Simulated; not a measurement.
We consider rock-salt SrTe, described by PBEsol (plane waves, PAW).

Numerical settings: plane-wave cutoff 520 eV, 10×10×10 k mesh, Fermi–Dirac smearing 0.01 eV, scalar-relativistic PAW data made under PBE.

Cell (relaxed at this level):

Space group Fm-3m (No. 225); a = 6.6067 Å, b = 6.6067 Å, c = 6.6067 Å, α = 90.00°, β = 90.00°, γ = 90.00°

| atom | site | symmetry | x | y | z |
|---|---|---|---|---|---|
| Sr | 4a | m-3m | 0.0000 | 0.0000 | 0.0000 |
| Te | 4b | m-3m | 0.5000 | 0.5000 | 0.5000 |
(The calculation used a cell of 2 atoms; values per cell refer to that cell.)

**Question.** Predict the smallest direct gap on the k points sampled, direct gap at Γ and band gap.

**Answer.** 
smallest direct gap on the k points sampled: 2.33 eV
direct gap at Γ: 2.82 eV
band gap: 1.57 eV

Spin–orbit coupling is not included; with these elements it can move the gap by several tenths of an eV or more.

The computed numbers hold no vibrational or temperature effects.

The result took around 40 core-seconds (rough).
